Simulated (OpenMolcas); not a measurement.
**UHF/STO-3G run of HNO (nitroxyl)**

Wanted: the energy of HNO (nitroxyl). 

The calculation is run with OpenMolcas 26.06.

1 further run of the same task is left out (for a known fault of the program).

## (1) The structure to begin with

HNO: 3 atoms, total charge 0, spin state singlet. SMILES: `N=O`. The shape is that of a GFN2-xTB optimisation.

Bond lengths: N1–O2 1.201 Å, N1–H3 1.062 Å. Angles: O2–N1–H3 112.4°.

## (2) A single-point energy at UHF/STO-3G

step1.input

```
&GATEWAY
 BasLib
 $CurrDir
 BasisSet
 N.STO-3G....
 N1 -0.275940 0.297220 -0.114780 angstrom
 End of Basis
 BasisSet
 O.STO-3G....
 O2 0.768580 0.418030 0.466150 angstrom
 End of Basis
 BasisSet
 H.STO-3G....
 H3 -0.492640 -0.715240 -0.351380 angstrom
 End of Basis

&SEWARD

&SCF
 UHF
 Scramble
 0.25
 PrOrbitals
 1 1
```

The basis set STO-3G is read from a file made from the Basis Set Exchange's data (not shown).

The run is started by

```
$ export MOLCAS_MEM=1860
$ pymolcas step1.input > step1.log
```

Standard output:

```text
--- Start Module: gateway ---
[...]
--- Stop Module: gateway /rc=_RC_ALL_IS_WELL_ ---
--- Start Module: seward ---
[...]
      Basis functions           11
--- Stop Module: seward /rc=_RC_ALL_IS_WELL_ ---
--- Start Module: scf ---
[...]
       Convergence after  26 Iterations
[...]
::    Total SCF energy                               -128.0592338011
[...]
      Total spin, S                                     0.0000000003
[...]
      Total electronic charge=   16.000000
      Total            charge=   -0.000000
[...]
      Dipole Moment (debye):
      Origin of the operator (angstrom)=    0.2559    0.3266    0.1772
                   X= -1.7563E-01               Y= -1.4298E+00               Z= -2.6344E-01           Total=  1.4644E+00
      Quadrupole Moment (debye*angstrom):
[...]
--- Stop Module: scf /rc=_RC_ALL_IS_WELL_ ---
[...]
```

It took 2 s on 1 thread of Arm Neoverse V1, shared host; peak memory 0.37 GiB.

## (3) What came out

Level: UHF/STO-3G.

| quantity | value |
| --- | --- |
| total energy | -128.05923 Eh |
| dipole moment | 1.46 D |
| HOMO energy | -8.79 eV |
| LUMO energy | 6.21 eV |
| HOMO–LUMO gap | 15.00 eV |

**Reading.** The run may have ended on a state above the lowest. Mulliken charges run from -0.07 on O2 to +0.14 on H3.
